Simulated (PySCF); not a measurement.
Symmetry of computed structures. Computed with PBE0/pcSseg-1 in PySCF (dipole) on a GFN2-xTB geometry, gas phase. The symmetry is that of the one conformer found, every atom within 0.08 Å of its image; none is proved a minimum here.

Question: Point group, rotor type and polarity of `[CH3:1][CH2:2][CH2:3][CH2:4][P:5]([SiH3:6])[CH2:7][CH3:8]` with C1–C2–C3–C4 178°, C2–C3–C4–P5 -58°, C3–C4–P5–Si6 -171°, C4–P5–C7–C8 -48°?

Answer: C1; asymmetric top; symmetry number 1; this conformer is chiral (no improper operation); dipole 1.51 D.

Question: propargyl chloride (`C#CCCl`): symmetry, top, dipole?

Answer: Cs; near-prolate asymmetric top; symmetry number 1; 2 operations, which sort the 7 atoms into 6 sets; dipole 1.83 D, in the ab plane, which is the mirror; A, B, C = 22774, 3189, 2849 MHz.

Question: `[O:1]=[S:2](=[O:3])([Cl:4])[c:5]1[cH:6][cH:7][c:8]([Cl:9])[cH:10][cH:11]1` with O1–S2–C5–C6 159°: symmetry, top, dipole?

Answer: Cs; near-prolate asymmetric top; symmetry number 1; 2 operations, which sort the 15 atoms into 10 sets; dipole 3.73 D, in the ac plane, which is the mirror; heavy atoms equivalent by symmetry: O1/O3, C6/C11, C7/C10.

Question: Point group, rotor type and polarity of `C=C=CCl`?

Answer: Cs; near-prolate asymmetric top; symmetry number 1; 2 operations, which sort the 7 atoms into 6 sets; dipole 1.82 D, in the ab plane, which is the mirror; A, B, C = 31816, 2889, 2696 MHz.

Question: What symmetry has `[CH3:1][O:2][c:3]1[cH:4][n:5][cH:6][nH:7]1` with C1–O2–C3–C4 0°, H–C1–O2–C3 61° (nearest H)?

Answer: Cs; asymmetric top; symmetry number 1; 2 operations, which sort the 13 atoms into 12 sets; dipole 3.21 D, in the ab plane, which is the mirror; heavy atoms equivalent by symmetry: none.

Question: Point group, rotor type and polarity of `[CH:1]#[C:2]/[CH:3]=[CH:4]/[C:5]#[C:6][C:7]([F:8])([F:9])[F:10]`?

Answer: Cs; near-prolate asymmetric top; symmetry number 1; 2 operations, which sort the 13 atoms into 12 sets; dipole 3.56 D, in the ab plane, which is the mirror; heavy atoms equivalent by symmetry: F9/F10.

Cost: 6 timed runs behind this (PBE0/pcSseg-1 NMR shielding; inputs of 7 to 25 atoms) took 3.9 s to 2.4 min of wall time each (median 38 s), on one thread of Intel Xeon 6975P-C or Intel Xeon at 2.5 GHz (where recorded). Some hosts were shared with other jobs, which can slow a run.
